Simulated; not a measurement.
# H3OSi (charge -1): search for lower mean-field states from a Python script

Wanted for H3OSi (charge -1): a search for lower mean-field states. SMILES: [O-][SiH3].

Computed with an electronic-structure code, driven from Python. Level of theory: PBE/6-31G*.

## Step 1: Starting point

Bond lengths: O1–Si2 1.535 Å, Si2–H3 1.516 Å, Si2–H4 1.516 Å, Si2–H5 1.516 Å. Angles: O1–Si2–H3 116.1°, O1–Si2–H4 116.1°, O1–Si2–H5 116.1°, H3–Si2–H4 102.1°, H3–Si2–H5 102.1°, H4–Si2–H5 102.1°.

h3osi.xyz, read by the script:

```xyz
5

O    -1.44417    0.27139    0.70010
Si   -0.08270    0.01560    0.03980
H    -0.10444   -0.24742   -1.45260
H     0.69783   -1.17461    0.56142
H     0.93348    1.13504    0.15128
```

## Step 2: Script

Contents of states_h3osi.py:

```python
import dft as az
import numpy as np

BASIS_SET = "6-31G*"
FUNCTIONAL = "pbe"
CHARGE = -1


def main() -> None:
    molecule = az.Crystal.molecule_from_extxyz("h3osi.xyz")
    symbols = [site.symbol for site in molecule.cartesian_sites]

    start = np.array([site.position_ang for site in molecule.cartesian_sites])
    for factor in [1.0, 1.5]:
        xyz = (start - start.mean(axis=0)) * factor
        scaled = az.Crystal.molecule()
        for symbol, place in zip(symbols, xyz):
            scaled = scaled.atom(symbol, place.tolist())
        base = (
            scaled.calculation()
            .basis(gaussian=BASIS_SET)
            .functional(FUNCTIONAL)
            .charge(CHARGE)
            .spin("collinear")
        )
        for search in ("off", "standard"):
            try:
                rep = base.scf(lower_state_search=search).run().report
            except az.DftError as error:
                print(f"x{factor} search {search}: {type(error).__name__}")
                continue
            state = rep["mean_field"]["state"]
            print(f"all distances x{factor}, search {search:8s} E = {rep['free_energy_ev']:.5f} eV  <S^2> = {abs(state['spin_squared']):.3f}  other states met: {len(rep['mean_field']['others'])}")


if __name__ == "__main__":
    main()
```

## Step 3: Running it

The run is started by

```
> python states_h3osi.py
```

The program printed:

```text
all distances x1.0, search off      E = -9967.13992 eV  <S^2> = 0.000  other states met: 0
all distances x1.0, search standard E = -9967.13992 eV  <S^2> = 0.000  other states met: 0
all distances x1.5, search off      E = -9959.53108 eV  <S^2> = 0.000  other states met: 0
all distances x1.5, search standard E = -9959.57979 eV  <S^2> = 0.360  other states met: 12
```

Wall time 68 s (1 thread of Arm Neoverse V1, shared host); peak memory 0.17 GiB.

## Step 4: What each run gave

One row for each of the 4 runs:

| run | search | energy from run 1 (eV) | <S²> | SCF cycles | CPU time (s) |
| --- | --- | --- | --- | --- | --- |
| 1 | off | 0.0000 | 0.00 | 15 | 0.59 |
| 2 | standard | 0.0000 | 0.00 | 13 | 0.99 |
| 3 | off | 7.6088 | 0.00 | 21 | 0.54 |
| 4 | standard | 7.5601 | 0.36 | 289 | 66 |

## Step 5: Summary of results

| quantity | value |
| --- | --- |
| lower state found by the search | 0.049 eV lower at distances × 1.5 |
| runs compared | 4 |

Where bonds are stretched, a single start can end above the lowest mean-field state, which breaks spin symmetry. In CPU time, run 4 cost about 100 times as much as run 3. What to keep in mind:
- The count of other states can hold repeated and symmetry-equivalent ends of the search; scaling all distances is a test, and for more than two atoms no physical path.
- The geometry comes from a force field and isn't relaxed at this level.
- Anions want diffuse functions, which this basis lacks.
